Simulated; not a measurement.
**Other spins and charges of HGe–AsH, quartet at one geometry**

Geometry (PBE0/def2-TZVP stationary point for this spin, not checked as a minimum):

| atom | x (Å) | y (Å) | z (Å) |
| --- | --- | --- | --- |
| Ge | 0.0000 | -0.0572 | 1.2668 |
| As | 0.0000 | 0.0573 | -1.2364 |
| H | 0.0000 | 1.3231 | 1.9915 |
| H | 0.0000 | -1.4609 | -1.3830 |

Basis cc-pVDZ. Only valence electrons are correlated (noble-gas cores and the filled d shells of p-block atoms frozen). R marks a restricted (for open shells ROHF) determinant. Active spaces: valence = (11e, 10o) chosen from the atoms' valence shells. No spin–orbit coupling is included, and no scalar relativity.

Gaps are energies of the second state less the first, at fixed atoms, for a selection of the levels run; each method lands on the state that its own search finds for that charge and spin.

HF rows: RHF is the determinant under the cluster runs. Coupled cluster chose its determinant by a search with trial CCSD, here up to 0.35 eV above the lowest Hartree–Fock solution of its kind, and MP2 stands on that determinant too. For open shells CISD is restricted-active-space CI with the open shells as a complete middle space.

Doublet less quartet: -1.127 eV at RCCSDTQ.

Large singles or doubles amplitudes warn of static correlation in the HGe–AsH doublet.

```csv
level,gap (eV),error (meV)
RMP2,-0.949,178
RCCSD,-0.913,214
BCCD(T),-1.080,47
RCCSDT,-1.103,24
RCCSDT(Q),-1.127,0
CASSCF (valence space),-1.110,17
MRCISD (valence space),-1.132,-5
PBE,-1.237,-110
B3LYP,-1.181,-54
RPA-PBE,-1.209,-82
```

Question: PBE gives 6.811 eV for removing an electron, to the triplet. Estimate what RCCSDTQ gives in cc-pVDZ.

Answer: RCCSDTQ in cc-pVDZ gives 6.755 eV, so against it PBE is off by 0.056 eV, of which a good part can be the reference's own basis and frozen-core error.

| level | gap (eV) | error (meV) |
| --- | --- | --- |
| RHF | 6.704 | -51 |
| RMP2 | 6.827 | 72 |
| CISD | 6.794 | 39 |
| RCCSD | 6.790 | 35 |
| RCCSD(T) | 6.766 | 11 |
| BCCD(T) | 6.768 | 13 |
| RCCSDT | 6.758 | 3 |
| RCCSDT(Q) | 6.755 | 0 |
| CASSCF (valence space) | 6.158 | -597 |
| NEVPT2 (valence space) | 6.611 | -144 |
| MRCISD (valence space) | 6.669 | -86 |
| MRCISD+Q (valence space) | 6.745 | -10 |
| r2SCAN | 7.093 | 338 |
| PBE0 | 6.989 | 234 |
| B3LYP | 6.843 | 88 |
| wB97M-V | 6.877 | 122 |
| B2PLYP | 6.786 | 31 |
| RPA-PBE | 6.801 | 46 |

Removing an electron, to the quintet: 9.766 eV at RCCSDTQ.

```json
{"level": "RHF", "gap (eV)": "8.995", "error (meV)": "-771"}
{"level": "RMP2", "gap (eV)": "9.728", "error (meV)": "-38"}
{"level": "CISD", "gap (eV)": "9.612", "error (meV)": "-154"}
{"level": "RCCSD", "gap (eV)": "9.734", "error (meV)": "-32"}
{"level": "RCCSD(T)", "gap (eV)": "9.763", "error (meV)": "-3"}
{"level": "BCCD(T)", "gap (eV)": "9.762", "error (meV)": "-4"}
{"level": "RCCSDT", "gap (eV)": "9.763", "error (meV)": "-3"}
{"level": "RCCSDT(Q)", "gap (eV)": "9.766", "error (meV)": "0"}
{"level": "CASSCF (valence space)", "gap (eV)": "9.025", "error (meV)": "-741"}
{"level": "NEVPT2 (valence space)", "gap (eV)": "9.641", "error (meV)": "-125"}
{"level": "MRCISD (valence space)", "gap (eV)": "9.689", "error (meV)": "-77"}
{"level": "MRCISD+Q (valence space)", "gap (eV)": "9.777", "error (meV)": "11"}
{"level": "PBE", "gap (eV)": "10.092", "error (meV)": "326"}
{"level": "r2SCAN", "gap (eV)": "10.134", "error (meV)": "368"}
{"level": "PBE0", "gap (eV)": "10.104", "error (meV)": "338"}
{"level": "B3LYP", "gap (eV)": "10.205", "error (meV)": "439"}
{"level": "wB97M-V", "gap (eV)": "10.068", "error (meV)": "302"}
{"level": "B2PLYP", "gap (eV)": "9.998", "error (meV)": "232"}
{"level": "RPA-PBE", "gap (eV)": "9.955", "error (meV)": "189"}
```

Sextet less quartet: 5.309 eV at RCCSDTQ.

```
                   level  gap (eV)  error (meV)
                     RHF     4.887         -422
                    RMP2     5.302           -7
                    CISD     5.198         -111
                   RCCSD     5.283          -26
                RCCSD(T)     5.308           -1
                 BCCD(T)     5.306           -3
                  RCCSDT     5.307           -2
               RCCSDT(Q)     5.309            0
  CASSCF (valence space)     5.237          -72
  NEVPT2 (valence space)     5.334           25
  MRCISD (valence space)     5.320           11
MRCISD+Q (valence space)     5.322           13
                     PBE     5.425          116
                  r2SCAN     5.399           90
                    PBE0     5.408           99
                   B3LYP     5.602          293
                 wB97M-V     5.502          193
                  B2PLYP     5.527          218
                 RPA-PBE     5.446          137
```

In so small a basis the reference is far from its limit while semilocal and hybrid functionals are nearer theirs (RPA and double hybrids share part of the reference's basis error), so the functionals' errors here hold much of the reference's basis and frozen-core error, which can add to them or hide them.

Full CI isn't at hand for all of this; RCCSDTQ serves as the reference, and is uncertain by the last step of the cluster series or more.

Timing: 91 timed runs behind this (inputs of 4 atoms) needed 1.7 to 92 s of wall time each (median 7 s), on 1 to 2 threads of AMD EPYC 7R13, plus one NVIDIA H100 GPU for 12 of the runs. Among them: PBE/cc-pVDZ (5 runs), 1.8 to 6 s each on one thread; B3LYP/cc-pVDZ (5 runs), 2.6 to 8 s each on one thread; B97M-V/cc-pVDZ, 6 s on one thread; BCCD(T)/cc-pVDZ (5 runs), 5.5 to 28 s each on one thread; wB97M-V/cc-pVDZ (4 runs), 10 to 41 s each on one thread; CCSDTQ/cc-pVDZ (5 runs), 38 to 92 s each on one NVIDIA H100 GPU, with 2 threads. Launch command of the longest: `dft run in.yaml --threads 2 --pin off --events-out ev --progress --plain --max-ram 24576MiB --backend cuda --devices 0, --max-vram 18GiB`. This isn't a like-for-like benchmark. The hosts and some GPUs were shared, so the times are rough. The program was a development build.
